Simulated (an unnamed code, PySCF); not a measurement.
Species: C₆H₁₄O, net charge 0, singlet state. SMILES: CCCCCCO
Geometry from a B3LYP-D3(BJ)/def2-TZVP (unnamed code) optimisation:
```xyz
21

C      3.8070    -0.0284     0.1089
C      2.4584    -0.7376     0.0279
C      1.2737     0.2249     0.0534
C     -0.0804    -0.4745    -0.0274
C     -1.2626     0.4911     0.0037
C     -2.6062    -0.2167    -0.0872
O     -3.7154     0.6725     0.0000
H      3.9393     0.6608    -0.7287
H      3.8899     0.5535     1.0301
H      4.6351    -0.7391     0.0888
H      2.4142    -1.3380    -0.8867
H      2.3652    -1.4440     0.8592
H      1.3659     0.9328    -0.7781
H      1.3163     0.8260     0.9685
H     -0.1703    -1.1826     0.8037
H     -0.1221    -1.0745    -0.9433
H     -1.2404     1.0833     0.9231
H     -1.1743     1.2004    -0.8285
H     -2.7241    -0.9088     0.7487
H     -2.6565    -0.8093    -1.0105
H     -3.6542     1.3069    -0.7222
```
Charge 0, spin multiplicity 1.


Property: enthalpy of formation at 298 K (from the atomisation energy, B3LYP-D3(BJ)/def2-TZVP harmonic zero-point and thermal terms from PySCF, and the atoms' enthalpies of formation in the G2/97 table; no spin-orbit terms, and no core term in the frozen-core levels), in eV. Cores are frozen in the correlated levels unless marked. UHF or UKS for open shells. Spin-orbit coupling is left out. Non-relativistic unless marked X2C. The coupled-cluster limit lacks core correlation, which all-electron functionals hold. Basis-set limits of correlation are two-point, X^-3; Hartree-Fock from the larger set. [CCSD(T)-MP2]/basis is that difference in the basis named.

```json
[
 {"level": "HF/aug-cc-pVDZ", "program": "unnamed code", "enthalpy of formation at 298 K (eV)": "19.10", "minus last row": "22.34"},
 {"level": "HF/cc-pVQZ", "program": "unnamed code", "enthalpy of formation at 298 K (eV)": "18.25", "minus last row": "21.49"},
 {"level": "SVWN5/def2-TZVPD", "program": "unnamed code", "enthalpy of formation at 298 K (eV)": "-14.90", "minus last row": "-11.66"},
 {"level": "revPBE/def2-TZVPD", "program": "unnamed code", "enthalpy of formation at 298 K (eV)": "-1.45", "minus last row": "1.79"},
 {"level": "r2SCAN-D3(BJ)/def2-TZVPD", "program": "unnamed code + dftd3", "enthalpy of formation at 298 K (eV)": "-3.23", "minus last row": "0.01"},
 {"level": "PBE0/def2-QZVPP", "program": "unnamed code", "enthalpy of formation at 298 K (eV)": "-3.40", "minus last row": "-0.16"},
 {"level": "BHLYP-D3(BJ)/def2-TZVPD", "program": "unnamed code + dftd3", "enthalpy of formation at 298 K (eV)": "-1.20", "minus last row": "2.04"},
 {"level": "r2SCANh/def2-TZVPD", "program": "unnamed code", "enthalpy of formation at 298 K (eV)": "-2.77", "minus last row": "0.47"},
 {"level": "LC-wPBE-D4/def2-TZVPD", "program": "unnamed code + dftd4", "enthalpy of formation at 298 K (eV)": "-3.48", "minus last row": "-0.24"},
 {"level": "B2GP-PLYP-D4/def2-TZVPD", "program": "unnamed code + dftd4", "enthalpy of formation at 298 K (eV)": "-2.06", "minus last row": "1.18"},
 {"level": "MP2/6-31G*", "program": "unnamed code", "enthalpy of formation at 298 K (eV)": "3.33", "minus last row": "6.57"},
 {"level": "MP2/cc-pVDZ", "program": "unnamed code", "enthalpy of formation at 298 K (eV)": "1.83", "minus last row": "5.07"},
 {"level": "MP2/cc-pVTZ", "program": "unnamed code", "enthalpy of formation at 298 K (eV)": "-2.18", "minus last row": "1.06"},
 {"level": "RI-MP2/aug-cc-pVTZ", "program": "unnamed code", "enthalpy of formation at 298 K (eV)": "-2.57", "minus last row": "0.67"},
 {"level": "RI-MP2/cc-pVQZ", "program": "unnamed code", "enthalpy of formation at 298 K (eV)": "-3.32", "minus last row": "-0.08"},
 {"level": "SCS-MP2/6-31G*", "program": "unnamed code", "enthalpy of formation at 298 K (eV)": "3.92", "minus last row": "7.16"},
 {"level": "SCS-MP2/cc-pVDZ", "program": "unnamed code", "enthalpy of formation at 298 K (eV)": "2.24", "minus last row": "5.48"},
 {"level": "CCSD/6-31G", "program": "unnamed code", "enthalpy of formation at 298 K (eV)": "8.64", "minus last row": "11.88"},
 {"level": "CCSD(T)/aug-cc-pVTZ", "program": "unnamed code", "enthalpy of formation at 298 K (eV)": "-1.73", "minus last row": "1.51"},
 {"level": "X2C-CCSD(T)/cc-pVTZ-DK", "program": "unnamed code", "enthalpy of formation at 298 K (eV)": "-1.29", "minus last row": "1.95"},
 {"level": "RI-MP2/CBS(aug-cc-pVTZ,aug-cc-pVQZ)+[CCSD(T)-MP2]/aug-cc-pVTZ", "program": "unnamed code", "enthalpy of formation at 298 K (eV)": "-3.24", "minus last row": "0.00"}
]
```
